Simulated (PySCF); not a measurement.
C3H6Cl, charge -1, singlet, at the geometry of the source list; CCSD(T)/6-31G (PySCF).

Here is a job for PySCF.
```python
from pyscf import gto, scf, cc

mol = gto.Mole()
mol.atom = '''
    C     0.049790   -0.684144    0.000000
    C     1.522748   -0.286968    0.000000
    C    -0.842839    0.541121    0.000000
    H    -0.179108   -1.293917    0.879201
    H    -0.179108   -1.293917   -0.879201
    Cl   -2.575649    0.097943    0.000000
    H     1.772043    0.305904   -0.884730
    H     1.772043    0.305904    0.884730
    H    -0.669958    1.154036    0.886460
    H    -0.669958    1.154036   -0.886460
'''
mol.basis = '6-31g'
mol.charge = -1
mol.spin = 0
mol.verbose = 4
mol.build()

mf = scf.RHF(mol)
mf.kernel()

mycc = cc.CCSD(mf, frozen=8)
mycc.kernel()
et = mycc.ccsd_t()
print('E(CCSD(T)) = %.10f' % (mycc.e_tot + et))
mf.analyze()
```

### Question
What does PySCF print? Leave out banner, timings and long lists.

### Answer

```
PySCF version 2.14.0

[INPUT] verbose = 4
[INPUT] num. atoms = 10
[INPUT] num. electrons = 42
[INPUT] charge = -1
[INPUT] spin (= nelec alpha-beta = 2S) = 0
[INPUT] symmetry False subgroup None
[INPUT] Mole.unit = angstrom
[INPUT] Symbol           X                Y                Z      unit          X                Y                Z       unit  Magmom
[...]
nuclear repulsion = 150.483161698838
number of shells = 34
number of NR pGTOs = 136
number of NR cGTOs = 52
basis = 6-31g
ecp = {}

******** <class 'pyscf.scf.hf.RHF'> ********
method = RHF
initial guess = minao
damping factor = 0
level_shift factor = 0
DIIS = <class 'pyscf.scf.diis.CDIIS'>
diis_start_cycle = 1
diis_space = 8
diis_damp = 0
SCF conv_tol = 1e-09
SCF conv_tol_grad = None
SCF max_cycles = 50
direct_scf = True
direct_scf_tol = 1e-13
Set gradient conv threshold to 3.16228e-05
Initial guess from minao.
init E= -576.894650366361
[...]
cycle= 1 E= -576.331738273879  delta_E= 0.563  |g|= 0.437  |ddm|= 2.78
[...]
cycle= 2 E= -576.381890920487  delta_E= -0.0502  |g|= 0.21  |ddm|= 0.989
[...]
cycle= 3 E= -576.395078724926  delta_E= -0.0132  |g|= 0.0412  |ddm|= 0.358
[...]
cycle= 4 E= -576.396032183529  delta_E= -0.000953  |g|= 0.0104  |ddm|= 0.133
[...]
cycle= 5 E= -576.396145090124  delta_E= -0.000113  |g|= 0.00475  |ddm|= 0.0591
[...]
cycle= 6 E= -576.396175885496  delta_E= -3.08e-05  |g|= 0.000984  |ddm|= 0.0428
[...]
cycle= 7 E= -576.396177317725  delta_E= -1.43e-06  |g|= 0.000248  |ddm|= 0.00961
[...]
cycle= 8 E= -576.396177375014  delta_E= -5.73e-08  |g|= 8.84e-05  |ddm|= 0.00161
[...]
cycle= 9 E= -576.396177382139  delta_E= -7.12e-09  |g|= 2.24e-05  |ddm|= 0.000574
[...]
cycle= 10 E= -576.396177382758  delta_E= -6.18e-10  |g|= 5.78e-06  |ddm|= 0.000197
[...]
Extra cycle  E= -576.396177382784  delta_E= -2.64e-11  |g|= 2.84e-06  |ddm|= 2.61e-05
converged SCF energy = -576.396177382784

******** <class 'pyscf.cc.ccsd.CCSD'> ********
CC2 = 0
CCSD nocc = 13, nmo = 44
frozen orbitals 8
max_cycle = 50
direct = 0
conv_tol = 1e-07
conv_tol_normt = 1e-05
diis_space = 6
diis_start_cycle = 0
diis_start_energy_diff = 1e+09
Init t2, MP2 energy = -576.714543909215  E_corr(MP2) -0.318366526431537
Init E_corr(CCSD) = -0.318366526436451
cycle = 1  E_corr(CCSD) = -0.343972574718236  dE = -0.0256060483  norm(t1,t2) = 0.062005
cycle = 2  E_corr(CCSD) = -0.354743808743573  dE = -0.010771234  norm(t1,t2) = 0.0223041
cycle = 3  E_corr(CCSD) = -0.356710885507563  dE = -0.00196707676  norm(t1,t2) = 0.0153229
cycle = 4  E_corr(CCSD) = -0.360185605704212  dE = -0.0034747202  norm(t1,t2) = 0.00803575
cycle = 5  E_corr(CCSD) = -0.360095142323469  dE = 9.04633807e-05  norm(t1,t2) = 0.00368102
cycle = 6  E_corr(CCSD) = -0.359924771525856  dE = 0.000170370798  norm(t1,t2) = 0.00162976
cycle = 7  E_corr(CCSD) = -0.359924139903795  dE = 6.31622061e-07  norm(t1,t2) = 0.000388039
cycle = 8  E_corr(CCSD) = -0.359932246519504  dE = -8.10661571e-06  norm(t1,t2) = 0.00012013
cycle = 9  E_corr(CCSD) = -0.359930598208534  dE = 1.64831097e-06  norm(t1,t2) = 4.89705e-05
cycle = 10  E_corr(CCSD) = -0.359931175458842  dE = -5.77250308e-07  norm(t1,t2) = 2.22455e-05
cycle = 11  E_corr(CCSD) = -0.359930531255456  dE = 6.44203386e-07  norm(t1,t2) = 7.70547e-06
cycle = 12  E_corr(CCSD) = -0.359930393650383  dE = 1.37605072e-07  norm(t1,t2) = 3.61095e-06
cycle = 13  E_corr(CCSD) = -0.35993033516706  dE = 5.84833227e-08  norm(t1,t2) = 1.21935e-06
CCSD converged
E(CCSD) = -576.756107717951  E_corr = -0.3599303351670604
CCSD(T) correction = -0.00960980793434657
E(CCSD(T)) = -576.7657175259
**** SCF Summaries ****
Total Energy =                        -576.396177382783890
Nuclear Repulsion Energy =             150.483161698837904
One-electron Energy =                -1099.195042799395196
Two-electron Energy =                  372.315703717773488
Two-electron Coulomb Energy =          417.770098890119641
DFT Exchange-Correlation Energy =      -45.454395172346153
HOMO-LUMO gap [eV] =                    10.438820646843983
**** MO energy ****
[...]
 ** Mulliken pop on meta-lowdin orthogonal AOs  **
 ** Mulliken pop  **
 ** Mulliken atomic charges  **
charge of    0C =     -0.13981
charge of    1C =     -0.75288
charge of    2C =     -0.12438
charge of    3H =      0.05899
charge of    4H =      0.05899
charge of    5Cl =     -0.29016
charge of    6H =     -0.00792
charge of    7H =     -0.00792
charge of    8H =      0.10255
charge of    9H =      0.10255

WARN: System has nonzero charge -1; the dipole moment is origin-dependent.
Location of origin: [0. 0. 0.]

Dipole moment(X, Y, Z, Debye): -2.14943,  2.54997, -0.00000
```
